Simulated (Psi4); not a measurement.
# SiHClO (SMILES O[Si]Cl) at TPSS/def2-SVP (sweep point 1)

What is the vertical singlet–triplet gap of SiHClO at TPSS/def2-SVP (sweep point 1)? Input form: a Python script.

The results are computed with Psi4 1.11.

### 1 The system as given

SiHClO: 4 atoms, total charge 0, spin state singlet. As SMILES, `O[Si]Cl`. Geometry: relaxed at PBE0-D4/def2-TZVP.

Bond lengths: O1–Si2 1.637 Å, Si2–Cl3 2.110 Å, O1–H4 0.963 Å. Angles: O1–Si2–Cl3 101.3°, Si2–O1–H4 120.4°.

### 2 A single-point energy at TPSS/def2-SVP (sweep point 1)

The input, calc.py:

```python
import psi4

psi4.set_memory(1600000000)
psi4.set_num_threads(1)
psi4.set_output_file('output.dat', False)

m = psi4.geometry("""
0 1
O     -0.911800     0.450200    -0.308700
Si    -0.434200    -0.789700     0.647000
Cl     1.662300    -0.701000     0.421400
H     -0.260800     0.980400    -0.780000
symmetry c1
""")

psi4.set_options({
    'basis': 'def2-SVP',
    'reference': 'rks',
    'puream': True,
    'scf_type': 'pk',
    'dft_radial_points': 99,
    'dft_spherical_points': 590,
})

result = psi4.energy("tpss")
print(f'total energy {result:.8f} hartree = {result * 27.211386:.5f} eV')
```

Run with:

```console
$ python calc.py
```

output.dat:

```text
[...]
  Running in c1 symmetry.
[...]
  Nuclear repulsion =  131.427828239508216
[...]
  Multiplicity = 1
[...]
  Nalpha       = 20
  Nbeta        = 20
[...]
    Number of basis functions: 55
[...]
   @RKS iter   1:  -825.13191362890893   -1.37838e-01   1.29723e-02 ADIIS/DIIS
[...]
   @RKS iter   9:  -825.32903558714736   -2.01942e-08   6.10628e-07 DIIS
[...]
    Orbital Energies [Eh]
    ---------------------
    Doubly Occupied:
       1A   -100.959986     2A    -65.717818     3A    -18.926429
       4A     -9.235317     5A     -7.018211     6A     -7.014259
       7A     -7.012690     8A     -5.158631     9A     -3.539775
      10A     -3.538316    11A     -3.533078    12A     -0.953470
      13A     -0.757994    14A     -0.529248    15A     -0.415669
      16A     -0.340469    17A     -0.338816    18A     -0.294837
      19A     -0.287418    20A     -0.238358
[...]
  @RKS Final Energy:  -825.32903558714736
   => Energetics <=
    Nuclear Repulsion Energy =            131.4278282395082158
    One-Electron Energy =               -1402.2594998776739885
    Two-Electron Energy =                 503.6900099615710928
    DFT Exchange-Correlation Energy =     -58.1873739105527790
    Empirical Dispersion Energy =           0.0000000000000000
    VV10 Nonlocal Energy =                  0.0000000000000000
    Total Energy =                       -825.3290355871473594
[...]
 Multipole Moments:
 ------------------------------------------------------------------------------------
     Multipole            Electronic (a.u.)      Nuclear  (a.u.)        Total (a.u.)
 ------------------------------------------------------------------------------------
 L = 1.  Multiply by 2.5417464519 to convert [e a0] to [Debye]
 Dipole X            :          1.7632822           -1.7990066           -0.0357244
 Dipole Y            :         -1.1788861            1.5691346            0.3902485
 Dipole Z            :          0.8119644           -1.1208639           -0.3088995
 Magnitude           :                                                    0.4989880
[...]
```

Standard output:

```text
total energy -825.32903559 hartree = -22458.34696 eV
```

It took 8.1 s on 1 thread of Intel Xeon 6975P-C (Granite Rapids), shared host; peak memory 0.96 GiB.

### 3 The triplet, same level

The input, job.py:

```python
import psi4

psi4.set_memory(1600000000)
psi4.set_num_threads(1)
psi4.set_output_file('psi4.out', False)

geom = psi4.geometry("""
0 3
O     -0.911800     0.450200    -0.308700
Si    -0.434200    -0.789700     0.647000
Cl     1.662300    -0.701000     0.421400
H     -0.260800     0.980400    -0.780000
units angstrom
symmetry c1
""")

psi4.set_options({
    'reference': 'uks',
    'puream': True,
    'scf_type': 'pk',
    'dft_radial_points': 99,
    'dft_spherical_points': 590,
    'maxiter': 150,
})

result = psi4.energy('tpss/def2-SVP')
print('E =', round(result, 9))
```

Run with:

```console
$ python job.py
```

psi4.out:

```text
[...]
  Running in c1 symmetry.
[...]
  Nuclear repulsion =  131.427828239508216
[...]
  Multiplicity = 3
[...]
  Nalpha       = 21
  Nbeta        = 19
[...]
    Number of basis functions: 55
[...]
   @UKS iter   1:  -825.01877910420080   -2.47030e-02   1.30671e-02 ADIIS/DIIS
[...]
   @UKS iter  10:  -825.22184907506119   -6.11158e-09   6.50340e-07 DIIS
[...]
   @S^2 Observed:                2.001964982E+00
[...]
    Orbital Energies [Eh]
    ---------------------
    Alpha Occupied:
       1A   -100.973243     2A    -65.735402     3A    -18.907972
       4A     -9.247189     5A     -7.033544     6A     -7.024585
       7A     -7.023911     8A     -5.176553     9A     -3.558347
      10A     -3.555706    11A     -3.553931    12A     -0.940404
      13A     -0.767840    14A     -0.527551    15A     -0.424470
      16A     -0.341154    17A     -0.333314    18A     -0.296688
      19A     -0.293858    20A     -0.282516    21A     -0.131139
    Alpha Virtual:
      22A     -0.031516    23A      0.021984    24A      0.071366
      25A      0.141048    26A      0.299880    27A      0.337880
[...]
  @UKS Final Energy:  -825.22184907506119
   => Energetics <=
    Nuclear Repulsion Energy =            131.4278282395082158
    One-Electron Energy =               -1401.9677475092109944
    Two-Electron Energy =                 503.5285319640355510
    DFT Exchange-Correlation Energy =     -58.2104617693939801
    Empirical Dispersion Energy =           0.0000000000000000
    VV10 Nonlocal Energy =                  0.0000000000000000
    Total Energy =                       -825.2218490750611863
[...]
 Multipole Moments:
 ------------------------------------------------------------------------------------
     Multipole            Electronic (a.u.)      Nuclear  (a.u.)        Total (a.u.)
 ------------------------------------------------------------------------------------
 L = 1.  Multiply by 2.5417464519 to convert [e a0] to [Debye]
 Dipole X            :          1.6545068           -1.7990066           -0.1444998
 Dipole Y            :         -1.4844042            1.5691346            0.0847304
 Dipole Z            :          1.0640229           -1.1208639           -0.0568410
 Magnitude           :                                                    0.1768907
[...]
```

Standard output:

```text
E = -825.221849075
```

It took 12 s on 1 thread of Intel Xeon 6975P-C (Granite Rapids), shared host; peak memory 0.96 GiB.

### 4 Summary of results

At TPSS/def2-SVP (sweep point 1):

| quantity | value |
| --- | --- |
| singlet: total energy | -825.32904 Eh |
| singlet: dipole moment | 1.27 D |
| singlet: HOMO energy | -6.49 eV |
| singlet: LUMO energy | -2.61 eV |
| singlet: HOMO–LUMO gap | 3.87 eV |
| triplet: total energy | -825.22185 Eh |
| triplet: dipole moment | 0.45 D |
| triplet: HOMO energy (highest over α and β) | -3.57 eV |
| triplet: ⟨S²⟩ | 2.002 |
| vertical energy of the triplet above the singlet | 2.917 eV |

What this shows: At this shape the triplet lies 2.92 eV (281 kJ/mol) above the singlet.
